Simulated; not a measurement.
Caution: the restricted solution is unstable towards spin-unrestricted or complex orbitals, so a lower solution exists and this singlet may not be the ground state.  By single points with PBE0-D3(BJ)/def2-TZVP this is an excited spin state. Its broken-symmetry solution at this geometry lies 0.32 eV above the relaxed state of multiplicity 5.

CoH12O6 (charge +3), multiplicity 1 (charge 3, multiplicity 1)

Method: PBE0-D3(BJ)/def2-TZVP // r2SCAN-D4/def2-SVP run with an electronic-structure code.

```
Property                                                                         Result
---------------------------------------------------------------  ----------------------
HOMO                                                                          -23.85 eV
LUMO                                                                          -17.96 eV
HOMO–LUMO gap                                                                   5.89 eV
fall of the energy when the singlet is solved spin-unrestricted                0.001 eV
<S²> of the broken-symmetry singlet                                               0.095
charge on the central atom (Mulliken)                                            0.44 e
total energy                                                               -50061.69 eV
cost                                                             roughly 3 core-minutes
```

Bonds (Å): Co1–O2 1.916, Co1–O5 1.916, Co1–O8 1.916, Co1–O11 1.916, Co1–O14 1.916, Co1–O17 1.916, O2–H3 0.982, O2–H4 0.981, O5–H6 0.981, O5–H7 0.982, O8–H9 0.981, O8–H10 0.982, O11–H12 0.981, O11–H13 0.982, O14–H15 0.982, O14–H16 0.981, O17–H18 0.982, O17–H19 0.981. Bond angles (°): O2–Co1–O5 87.3, O2–Co1–O8 92.7, O2–Co1–O11 180.0, O2–Co1–O14 92.7, O2–Co1–O17 87.3, O5–Co1–O8 92.7, O5–Co1–O11 92.7, O5–Co1–O14 180.0, O5–Co1–O17 87.3, O8–Co1–O11 87.3, O8–Co1–O14 87.3, O8–Co1–O17 180.0, O11–Co1–O14 87.3, O11–Co1–O17 92.7, O14–Co1–O17 92.7, Co1–O2–H3 120.3, Co1–O2–H4 125.1, H3–O2–H4 108.3, Co1–O5–H6 125.1, Co1–O5–H7 120.3, H6–O5–H7 108.3, Co1–O8–H9 125.1, Co1–O8–H10 120.3, H9–O8–H10 108.3, Co1–O11–H12 125.1, Co1–O11–H13 120.3, H12–O11–H13 108.3, Co1–O14–H15 120.3, Co1–O14–H16 125.1, H15–O14–H16 108.3, Co1–O17–H18 120.3, Co1–O17–H19 125.1, H18–O17–H19 108.3.
Charge +3, spin multiplicity 1.
